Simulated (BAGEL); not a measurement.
# triplet LiH: levels of theory compared

Aim: a comparison of 6 runs (UHF/STO-3G, CASPT2(2,5)/6-31G*, MRCI(2,5)/6-31G*, CASPT2(2,5)/cc-pVTZ, FCI/3-21G, FCI/6-31G*) of triplet LiH. 

The calculation is run with BAGEL 1.2.2.

10 further runs of the same task are left out: 10 set aside as unsound or not needed.

### 1 The system as given

The species is LiH (2 atoms), meant as a triplet with charge 0. SMILES of the parent species: `[LiH]`. The bond length is the one measured for the parent species. That shape belongs to the parent species and isn't relaxed for this state.

Bond lengths: Li1–H2 1.596 Å.

### 2 A single-point energy at UHF/STO-3G (density fitting with qzvpp-jkfit) (run 1)

The input, input.json:

```json
{ "bagel": [

{
  "title": "molecule",
  "basis": "sto-3g",
  "df_basis": "qzvpp-jkfit",
  "angstrom": true,
  "geometry": [
    { "atom": "Li", "xyz": [       0.000000,       0.000000,       0.000000 ] },
    { "atom": "H", "xyz": [       0.000000,       0.000000,       1.595700 ] }
  ]
},

{
  "title": "uhf",
  "nopen": 2
},

{
  "title": "print",
  "file": "orbitals.molden",
  "orbitals": true
}

]}
```

Started as:

```sh
$ BAGEL_NUM_THREADS=1 BAGEL input.json > input.out
```

The program printed:

```text
* using 1 threads per process

  ===============================================================
  ===============================================================

  *** Geometry ***

  { "atom" : "Li", "xyz" : [      0.000000,      0.000000,      0.000000 ] },
  { "atom" : "H", "xyz" : [      0.000000,      0.000000,      3.015436 ] },

  Number of auxiliary basis functions:       69

  Since a DF basis is specified, we compute 2- and 3-index integrals:
    o Being stored without compression. Storage requirement is 0.000 GB

  Number of basis functions:        6
  Number of electrons      :        4

    * METHOD: MOLECULE                             0.01

  *** Open-shell HF ***

  === Nuclear Repulsion ===
     0.9948810127

      * DIIS with orbital gradients will be used.

  === UHF iteration (sto-3g) ===
      0         -7.75105843          0.03468813           0.00
      1         -7.76451250          0.01199550           0.00
      2         -7.76605909          0.00410668           0.00
      3         -7.76626186          0.00003899           0.00
      4         -7.76626190          0.00001175           0.00
      5         -7.76626191          0.00000079           0.00
      6         -7.76626191          0.00000005           0.00
      7         -7.76626191          0.00000000           0.00
    * SCF iteration converged.

    * S^2 (UHF) is 2.0000

    * Permanent dipole moment:
           (    0.000000,    -0.000000,    -1.585332) a.u.

    * METHOD: UHF                                  0.02

    * METHOD: PRINT                                0.00

  ===============================================================
```

Run time: 0.18 s. Hardware: 1 thread of Arm Neoverse V2, shared host.

### 3 A single-point energy at CASPT2(2,5)/6-31G(d) (density fitting with qzvpp-jkfit, spherical functions) (run 2)

The input, calc.json:

```json
{ "bagel": [

{
  "title": "molecule",
  "basis": "6-31gs.json",
  "df_basis": "qzvpp-jkfit",
  "angstrom": true,
  "geometry": [
    { "atom": "Li", "xyz": [    0.000000,    0.000000,    0.000000 ] },
    { "atom": "H", "xyz": [    0.000000,    0.000000,    1.595700 ] }
  ]
},
{ "title": "hf" },
{ "title": "casscf", "nstate": 1, "nact": 5, "nclosed": 1, "nspin": 2, "maxiter": 200, "natocc": true },
{ "title": "print", "file": "orbitals.molden", "orbitals": true },
{ "title": "smith", "method": "caspt2", "ms": true, "xms": true, "sssr": true, "shift": 0.0, "frozen": false }

]}
```

The basis set 6-31G* is read from a file made from the Basis Set Exchange's data (not shown).

Started as:

```sh
$ BAGEL_NUM_THREADS=1 BAGEL calc.json > calc.out
```

The program printed:

```text
* using 1 threads per process

  ===============================================================
  ===============================================================

  *** Geometry ***

  { "atom" : "Li", "xyz" : [      0.000000,      0.000000,      0.000000 ] },
  { "atom" : "H", "xyz" : [      0.000000,      0.000000,      3.015436 ] },

  Number of auxiliary basis functions:       69

  Since a DF basis is specified, we compute 2- and 3-index integrals:
    o Being stored without compression. Storage requirement is 0.000 GB

  Number of basis functions:       16
  Number of electrons      :        4

    * METHOD: MOLECULE                             0.01

  *** RHF ***

  === Nuclear Repulsion ===
     0.9948810127

      * DIIS with orbital gradients will be used.

  === RHF iteration (6-31gs.json) ===
      0         -7.97253464          0.01417767           0.00
      1         -7.98034436          0.00214951           0.00
      2         -7.98061509          0.00030222           0.00
[... 5 lines of this table left out ...]
      8         -7.98062244          0.00000000           0.00
    * SCF iteration converged.

    * Permanent dipole moment:
           (   -0.000000,     0.000000,     2.322064) a.u.

    * METHOD: HF                                   0.02

  ---------------------------
      CASSCF calculation
  ---------------------------

    * nstate   :      1
    * nclosed  :      1
    * nact     :      5
    * nvirt    :     10
  === CASSCF iteration (6-31gs.json) ===

    * Using the second-order algorithm

      0  0        -7.86081661     3.79e-02      0.00

      1  0        -7.89554970     1.07e-03      0.00
[... 53 lines of this table left out ...]
     28  0        -7.89576954     7.82e-09      0.00

    * Second-order optimization converged. *

     guess   0:   closed .....                open 11...

  === FCI iteration ===

      0  0        -7.89560264     3.70e-03      0.00
      1  0        -7.89576641     4.66e-04      0.00
      2  0        -7.89576953     1.42e-05      0.00
[... 5 lines of this table left out ...]
      8  0 *      -7.89576954     8.26e-13      0.00

     * ci vector, state   0, <S^2> = 2.0000
       aa...     0.9998964040

    * METHOD: CASSCF                               0.09

    * METHOD: PRINT                                0.00

  === SMITH program ===

    * Approximate memory requirement for SMITH calulation per MPI process:
      o Storage requirement for T-amplitude, lambda, and residual is 0.00 GB
      o Storage requirement for MO integrals is 0.00 GB
    * Calculating and saving rdm4f

    * Zeroth order energy : state  0       -0.3472121229

    * CASPT2 iteration is performed using redundant basis

      ---- iteration ----

        0    -0.00063566     0.00057892      0.01
        1    -0.00064473     0.00015670      0.01
        2    -0.00064538     0.00002192      0.01
        3    -0.00064540     0.00000484      0.01
        4    -0.00064540     0.00000072      0.01

      -------------------

    * CASPT2 energy : state  0       -7.8964149337
        reference weight              0.9996218790

    * METHOD: SMITH                                0.06

  ===============================================================
```

Run time: 0.34 s. Hardware: 1 thread of Arm Neoverse V2, shared host.

### 4 The energy at MRCI(2,5)/6-31G(d) (density fitting with qzvpp-jkfit, spherical functions) (run 3)

The input, mrci.json:

```json
{ "bagel" : [

{
  "title" : "molecule",
  "basis" : "6-31gs.json",
  "df_basis" : "qzvpp-jkfit",
  "angstrom" : true,
  "geometry" : [
    { "atom" : "Li", "xyz" : [    0.000000,    0.000000,    0.000000 ] },
    { "atom" : "H", "xyz" : [    0.000000,    0.000000,    1.595700 ] }
  ]
},
{ "title" : "hf" },
{ "title" : "casscf", "nstate" : 1, "nact" : 5, "nclosed" : 1, "nspin" : 2, "maxiter" : 200, "natocc" : true },
{ "title" : "print", "file" : "orbitals.molden", "orbitals" : true },
{ "title" : "smith", "method" : "mrci", "frozen" : false }

]}
```

The basis set 6-31G* is read from a file made from the Basis Set Exchange's data (not shown).

Started as:

```sh
$ BAGEL_NUM_THREADS=1 BAGEL mrci.json > mrci.out
```

The program printed:

```text
* using 1 threads per process

  ===============================================================
  ===============================================================

  *** Geometry ***

  { "atom" : "Li", "xyz" : [      0.000000,      0.000000,      0.000000 ] },
  { "atom" : "H", "xyz" : [      0.000000,      0.000000,      3.015436 ] },

  Number of auxiliary basis functions:       69

  Since a DF basis is specified, we compute 2- and 3-index integrals:
    o Being stored without compression. Storage requirement is 0.000 GB

  Number of basis functions:       16
  Number of electrons      :        4

    * METHOD: MOLECULE                             0.01

  *** RHF ***

  === Nuclear Repulsion ===
     0.9948810127

      * DIIS with orbital gradients will be used.

  === RHF iteration (6-31gs.json) ===
      0         -7.97253464          0.01417767           0.00
      1         -7.98034436          0.00214951           0.00
      2         -7.98061509          0.00030222           0.00
[... 5 lines of this table left out ...]
      8         -7.98062244          0.00000000           0.00
    * SCF iteration converged.

    * Permanent dipole moment:
           (   -0.000000,     0.000000,     2.322064) a.u.

    * METHOD: HF                                   0.02

  ---------------------------
      CASSCF calculation
  ---------------------------

    * nstate   :      1
    * nclosed  :      1
    * nact     :      5
    * nvirt    :     10
  === CASSCF iteration (6-31gs.json) ===

    * Using the second-order algorithm

      0  0        -7.86081661     3.79e-02      0.00

      1  0        -7.89554970     1.07e-03      0.00
[... 53 lines of this table left out ...]
     28  0        -7.89576954     7.82e-09      0.00

    * Second-order optimization converged. *

     guess   0:   closed .....                open 11...

  === FCI iteration ===

      0  0        -7.89560264     3.70e-03      0.00
      1  0        -7.89576641     4.66e-04      0.00
      2  0        -7.89576953     1.42e-05      0.00
[... 5 lines of this table left out ...]
      8  0 *      -7.89576954     8.26e-13      0.00

     * ci vector, state   0, <S^2> = 2.0000
       aa...     0.9998964040

    * METHOD: CASSCF                               0.09

    * METHOD: PRINT                                0.00

  === SMITH program ===

    * XMS rotation is only appropriate for CASPT2, and will not be used with mrci

    * Approximate memory requirement for SMITH calulation per MPI process:
      o Storage requirement for T-amplitude, lambda, and residual is 0.00 GB
      o Storage requirement for MO integrals is 0.00 GB
    * Calculating and saving rdm4

    * Zeroth order energy : state  0       -0.3472121229

      ---- iteration ----

        0   0    -7.89644232     0.00110290      0.31
        1   0    -7.89646034     0.00017966      0.31
        2   0    -7.89646092     0.00004032      0.31
        3   0    -7.89646094     0.00000688      0.31
        4   0    -7.89646094     0.00000179      0.32
        5   0    -7.89646094     0.00000033      0.31

      -------------------

        0   0    -7.89646124     0.00000000      0.00

    * METHOD: SMITH                                1.91

  ===============================================================
```

Run time: 2.2 s. Hardware: 1 thread of Arm Neoverse V2, shared host.

Runs 4 to 5 aren't shown in full; the table further down has their settings and results.

### 5 The energy at FCI/6-31G(d) (density fitting with qzvpp-jkfit, spherical functions) (run 6)

The input, input.json:

```json
{ "bagel": [

{
  "title": "molecule",
  "basis": "6-31gs.json",
  "df_basis": "qzvpp-jkfit",
  "angstrom": "true",
  "geometry": [
    { "atom": "Li", "xyz": [    0.000000,    0.000000,    0.000000 ] },
    { "atom": "H", "xyz": [    0.000000,    0.000000,    1.595700 ] }
  ]
},
{
  "title": "hf"
},
{
  "title": "fci",
  "nstate": 1,
  "nspin": 2
}

]}
```

The basis set 6-31G* is read from a file made from the Basis Set Exchange's data (not shown).

Started as:

```sh
$ BAGEL_NUM_THREADS=1 BAGEL input.json > input.out
```

The program printed:

```text
* using 1 threads per process

  ===============================================================
  ===============================================================

  *** Geometry ***

  { "atom" : "Li", "xyz" : [      0.000000,      0.000000,      0.000000 ] },
  { "atom" : "H", "xyz" : [      0.000000,      0.000000,      3.015436 ] },

  Number of auxiliary basis functions:       69

  Since a DF basis is specified, we compute 2- and 3-index integrals:
    o Being stored without compression. Storage requirement is 0.000 GB

  Number of basis functions:       16
  Number of electrons      :        4

    * METHOD: MOLECULE                             0.01

  *** RHF ***

  === Nuclear Repulsion ===
     0.9948810127

      * DIIS with orbital gradients will be used.

  === RHF iteration (6-31gs.json) ===
      0         -7.97253464          0.01417767           0.00
      1         -7.98034436          0.00214951           0.00
      2         -7.98061509          0.00030222           0.00
      3         -7.98062222          0.00005339           0.00
      4         -7.98062243          0.00000571           0.00
      5         -7.98062244          0.00000052           0.00
      6         -7.98062244          0.00000006           0.00
      7         -7.98062244          0.00000001           0.00
      8         -7.98062244          0.00000000           0.00
    * SCF iteration converged.

    * Permanent dipole moment:
           (   -0.000000,     0.000000,     2.322064) a.u.

    * METHOD: HF                                   0.02

  ---------------------------
        FCI calculation
  ---------------------------

  Performs exactly the same way as Knowles & Handy 1984 CPL

  o alpha-beta strings
      length:           576
  o size of the space
      determinant space:  8960
      spin-adapted space: 7140

  o single displacement lists (alpha)
      length:         23520
  o single displacement lists (beta)
      length:           256
 Constructing space of all determinants that can formed by removing 1 electron from 3 alpha and 1 beta electrons.

 Space is made up of 4 determinants.
  o forming links

     guess   0:   closed 1...............     open .11.............

  === FCI iteration ===

      0  0        -7.84068323     1.76e-03      0.01
      1  0        -7.89176988     7.22e-04      0.01
      2  0        -7.89627727     1.20e-04      0.01
      3  0        -7.89644194     3.99e-05      0.01
      4  0        -7.89646355     1.12e-05      0.01
      5  0        -7.89646454     2.04e-06      0.01
      6  0        -7.89646459     7.61e-07      0.01
      7  0        -7.89646459     1.07e-07      0.01
      8  0        -7.89646459     1.36e-08      0.01
      9  0        -7.89646459     1.78e-09      0.01
     10  0        -7.89646459     2.98e-10      0.01
     11  0 *      -7.89646459     6.13e-11      0.01

     * ci vector, state   0, <S^2> = 2.0000
       2aa.............    -0.9152879495
       2a...a..........     0.2612311268
       2a.......a......    -0.1550920224
       2.a..a..........    -0.1400047146
       2a....a.........     0.1365815813
       2.a......a......     0.1274475729
       2.a............a     0.0919557105

    * METHOD: FCI                                  0.17

  ===============================================================
```

Run time: 0.36 s. Hardware: 1 thread of Arm Neoverse V2, shared host.

### 6 All runs side by side

| run | level | iteration cap | active rule | energy (Eh) | wall time |
| --- | --- | --- | --- | --- | --- |
| 1 | UHF/STO-3G (density fitting with qzvpp-jkfit) | – | – | -7.766262 | 0.18 s |
| 2 | CASPT2(2,5)/6-31G* (density fitting with qzvpp-jkfit, spherical functions) | 200 | valence | -7.896415 | 0.34 s |
| 3 | MRCI(2,5)/6-31G* (density fitting with qzvpp-jkfit, spherical functions) | 200 | valence | -7.896461 | 2.2 s |
| 4 | CASPT2(2,5)/cc-pVTZ (density fitting with qzvpp-jkfit) | 200 | valence | -7.915611 | 0.54 s |
| 5 | FCI/3-21G (density fitting with qzvpp-jkfit) | – | – | -7.845668 | 0.2 s |
| 6 | FCI/6-31G* (density fitting with qzvpp-jkfit, spherical functions) | – | – | -7.896465 | 0.36 s |

### 7 Summary of results

| quantity | value |
| --- | --- |
| run 6: total energy | -7.89646 Eh |

In run 1 the basis is minimal, so the values are rough. All runs together took 3.8 s, the longest 2.2 s.
